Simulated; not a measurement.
# CH2BN− (SMILES [BH2-]C#N) at 5 levels

Aim: a comparison of 5 runs (U-revPBE/STO-3G, UB3LYP/STO-3G, UCAM-B3LYP/STO-3G, UCCSDT(Q)/STO-3G, UCCSDTQ/STO-3G) of CH2BN−. 

The calculation is run with an electronic-structure code.

2 further runs of the same task are left out: 1 that didn't finish, 1 set aside as unsound or not needed.

## (1) Starting point

CH2BN−: 5 atoms, total charge -1, spin state doublet. SMILES: `[BH2-]C#N`. The C2–B1 distance was set to 3.660 Å, away from the relaxed value. At this shape a bond of the SMILES string is far longer than usual.

Bond lengths: C2–N3 1.188 Å, B1–H4 1.209 Å, B1–H5 1.209 Å. Angles: H4–B1–H5 118.3°.

## (2) A single-point energy at U-revPBE/STO-3G (run 1)

Contents of run.yaml:

```yaml
basis:
  gaussian:
    orbitals: STO-3G
crystal:
  periodic: [false, false, false]
  atoms:
    - symbol: B
      position_ang: [-2.308285, 0.969612, -1.187825]
    - symbol: C
      position_ang: [0.740110, -0.310900, 0.381160]
    - symbol: "N"
      position_ang: [1.729380, -0.727540, 0.890010]
    - symbol: H
      position_ang: [-2.718405, 0.496572, -2.222335]
    - symbol: H
      position_ang: [-2.929865, 1.877162, -0.685165]
total_charge: -1
magnetization:
  spin_polarized: true
  initial_magnetization: 1
hamiltonian:
  xc: {name: revPBE}
accuracy: high
```

Run with:

```
dft run run.yaml --threads 1 --pin off --max-ram 2610MiB --events-out events.jsonl --progress --plain --runs-dir runs
```

Standard output:

```text
Warning: RAYON_NUM_THREADS=1 ignored (pool sized by the plan → 1); use --threads N
Functional definition: revPBE
  name "revPBE"
  parameter kappa = 1.245
  parameter beta = 0.06672455060314922
  exchange = pbe_x(kappa = kappa, mu = beta*pi^2/3)
  correlation = pbe_c(beta = beta)
263 factors; integrals over basis functions are off by at most 2.0e-8 eV
mean field evaluation 1: about -3184.9355 eV, gradient 6.8e0 eV
mean field evaluation 2: about -3150.5434 eV, gradient 2.6e1 eV
mean field evaluation 4: about -3184.9363 eV, gradient 3.6e0 eV
mean field evaluation 8: about -3184.8592 eV, gradient 3.6e0 eV
mean field evaluation 16: about -3185.4044 eV, gradient 9.5e-3 eV
mean field evaluation 32: about -3185.4763 eV, gradient 1.6e0 eV
mean field evaluation 64: about -3185.4040 eV, gradient 4.9e-4 eV
mean field -3185.53710881 eV, -117.0663295141 hartree, gradient 9.6e-8 eV, S^2 1.004164; 4 other end points of the search recorded, 0 dependent functions left out
reference -3185.53711106 eV, -117.0663295969 hartree; 11, 10 occupied and 6, 7 virtual orbitals, 263 factors
Total energy: -3185.53711106 eV, -117.0663295969 hartree
```

It took 5.4 s on 1 thread of Arm Neoverse V1, shared host; peak memory 0.12 GiB.

## (3) A single-point energy at UB3LYP/STO-3G (run 2)

Contents of run.yaml:

```yaml
crystal:
  periodic: [false, false, false]
  atoms:
    - {symbol: B, position_ang: [-2.308285, 0.969612, -1.187825]}
    - {symbol: C, position_ang: [0.740110, -0.310900, 0.381160]}
    - {symbol: "N", position_ang: [1.729380, -0.727540, 0.890010]}
    - {symbol: H, position_ang: [-2.718405, 0.496572, -2.222335]}
    - {symbol: H, position_ang: [-2.929865, 1.877162, -0.685165]}
basis:
  gaussian: {orbitals: STO-3G}
total_charge: -1
magnetization: {spin_polarized: true, initial_magnetization: 1}
hamiltonian: {xc: {name: B3LYP}}
accuracy: high
```

Run with:

```
dft run run.yaml --threads 1 --pin off --max-ram 2610MiB --events-out events.jsonl --progress --plain --runs-dir runs
```

Standard output:

```text
Warning: RAYON_NUM_THREADS=1 ignored (pool sized by the plan → 1); use --threads N
Functional definition: B3LYP
  name "B3LYP"
  parameter a0 = 0.2
  parameter ax = 0.72
  parameter ac = 0.81
  exchange = (1 - a0 - ax)*slater_x + ax*b88_x + a0*exact_x
  correlation = (1 - ac)*vwn_rpa_c + ac*lyp_c
263 factors; integrals over basis functions are off by at most 2.0e-8 eV
mean field evaluation 1: about -3185.3751 eV, gradient 6.0e0 eV
mean field evaluation 2: about -3162.7228 eV, gradient 3.1e1 eV
mean field evaluation 4: about -3185.7226 eV, gradient 4.2e0 eV
mean field evaluation 8: about -3185.7677 eV, gradient 1.6e-1 eV
mean field evaluation 16: about -3185.7682 eV, gradient 9.3e-4 eV
mean field evaluation 32: about -3185.7683 eV, gradient 3.9e-7 eV
mean field evaluation 64: about -3185.7661 eV, gradient 3.1e-8 eV
mean field -3185.76827240 eV, -117.0748246193 hartree, gradient 2.3e-8 eV, S^2 0.753705; 4 other end points of the search recorded, 0 dependent functions left out
reference -3185.76830027 eV, -117.0748256437 hartree; 11, 10 occupied and 6, 7 virtual orbitals, 263 factors
Total energy: -3185.76830027 eV, -117.0748256437 hartree
```

Run time: 4.2 s. Hardware: 1 thread of Arm Neoverse V1, shared host; peak memory 0.12 GiB.

Runs 3 to 4 aren't shown in full; the table further down has their settings and results.

## (4) A single-point energy at UCCSDTQ/STO-3G (run 5)

Contents of input.yaml:

```yaml
crystal:
  periodic: [false, false, false]
  atoms:
    - {symbol: B, position_ang: [-2.308285, 0.969612, -1.187825]}
    - {symbol: C, position_ang: [0.740110, -0.310900, 0.381160]}
    - {symbol: N, position_ang: [1.729380, -0.727540, 0.890010]}
    - {symbol: H, position_ang: [-2.718405, 0.496572, -2.222335]}
    - {symbol: H, position_ang: [-2.929865, 1.877162, -0.685165]}
basis:
  gaussian: {orbitals: STO-3G}
total_charge: -1
magnetization: {spin_polarized: true, initial_magnetization: 1}
correlation: {method: ccsdtq, frozen_orbitals: {B: 1, C: 1, H: 0, "N": 1}}
accuracy: high
scf: {omitted_lower_state_checks: [cluster_reference, increment]}
```

Run with:

```
dft run input.yaml --threads 1 --pin off --max-ram 2610MiB --events-out events.jsonl --progress --plain --runs-dir runs
```

Standard output:

```text
Warning: RAYON_NUM_THREADS=1 ignored (pool sized by the plan → 1); use --threads N
[... 12 lines left out ...]
3 core orbitals not correlated: weight in the atoms' cores, before any rotation towards them, 1.000 or more for the frozen orbitals, at most 0.000 for the correlated occupied ones
[... 64 lines left out ...]
Total energy: -3170.92022134 eV, -116.5291688075 hartree
Checks for a lower state left out: cluster_reference, increment
```

Wall time 1.7 min (1 thread of Arm Neoverse V1, shared host); peak memory 0.41 GiB.

## (5) Overview of the runs

| run | level | frozen core orbitals | energy (Eh) | ⟨S²⟩ | wall time |
| --- | --- | --- | --- | --- | --- |
| 1 | U-revPBE/STO-3G | – | -117.066330 | 1.004 | 5.4 s |
| 2 | UB3LYP/STO-3G | – | -117.074826 | 0.754 | 4.2 s |
| 3 | UCAM-B3LYP/STO-3G | – | -116.983805 | 0.751 | 2.2 s |
| 4 | UCCSDT(Q)/STO-3G | 3 | -116.529186 | 0.752 | 1.9 s |
| 5 | UCCSDTQ/STO-3G | 3 | -116.529169 | 0.752 | 1.7 min |

## (6) What came out

| quantity | value |
| --- | --- |
| run 5: total energy | -116.52917 Eh |
| run 5: correlation energy (3 core orbitals frozen) | -184.4 mEh |
| run 5: ⟨S²⟩ of the reference determinant | 0.752 |
| run 5: T1 diagnostic | 0.008 |

Totals of different functionals can't be ranked against each other. In runs 1, 2, 3, 4, 5 the basis is minimal, so the values are rough. Spin contamination of the reference: run 1 ⟨S²⟩ = 1.00. All runs together took 2 min, the longest 1.7 min.
